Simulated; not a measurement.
The input, for the program:

```yaml
crystal:
  periodic: [false, false, false]
  atoms:
    - {symbol: Al, position_ang: [0.000000, 0.000000, 0.000000]}
    - {symbol: As, position_ang: [0.000000, 0.000000, 3.448000]}
basis:
  gaussian: {orbitals: cc-pVDZ}
total_charge: 1
magnetization: {spin_polarized: false, initial_magnetization: 1}
correlation: {method: bccd, electrons: valence}
accuracy: high
```

```sh
$ dft run in.yaml --threads 1 --pin off --events-out ev --progress --plain --max-ram 2393MiB
```

The program prints:

```
813 factors; integrals over basis functions are off by at most 4.5e-9 eV
mean field evaluation 1: about -67366.9086 eV, gradient 1.3e1 eV
mean field evaluation 2: about -67366.9197 eV, gradient 1.3e1 eV
mean field evaluation 4: about -67367.9528 eV, gradient 5.8e0 eV
mean field evaluation 8: about -67368.2703 eV, gradient 1.0e0 eV
mean field evaluation 16: about -67368.2808 eV, gradient 4.7e-7 eV
mean field evaluation 32: about -67369.2360 eV, gradient 4.3e-2 eV
mean field evaluation 64: about -67368.2808 eV, gradient 9.0e-4 eV
mean field evaluation 96: about -67369.2360 eV, gradient 3.1e-2 eV
mean field evaluation 128: about -67368.7318 eV, gradient 4.0e-1 eV
mean field evaluation 160: about -67368.2919 eV, gradient 5.2e0 eV
...
cycle  18  -3.85488708 eV  change    4.9e-8 eV  update   3.9e-8
cycle  19  -3.85488635 eV  change    7.3e-7 eV  update   3.1e-7
cycle  20  -3.85488578 eV  change    5.7e-7 eV  update   2.1e-7
cycle  21  -3.85488564 eV  change    1.4e-7 eV  update   7.2e-8
cycle  22  -3.85488557 eV  change    7.3e-8 eV  update   4.7e-8
cycle  23  -3.85488556 eV  change    3.8e-9 eV  update   2.4e-8
cycle  24  -3.85488556 eV  change    5.0e-9 eV  update   1.2e-8
cycle  25  -3.85488556 eV  change   -1.7e-9 eV  update   6.5e-9
cycle  26  -3.85488556 eV  change   -5.3e-9 eV  update   3.3e-9
cycle  27  -3.85488556 eV  change   2.5e-10 eV  update   1.0e-9
Total energy: -67373.09095311 eV, -2475.9154254057 hartree
```

Ran on 1 thread of Arm Neoverse V2, shared host: 18 s wall, 0.16 GiB peak host memory.
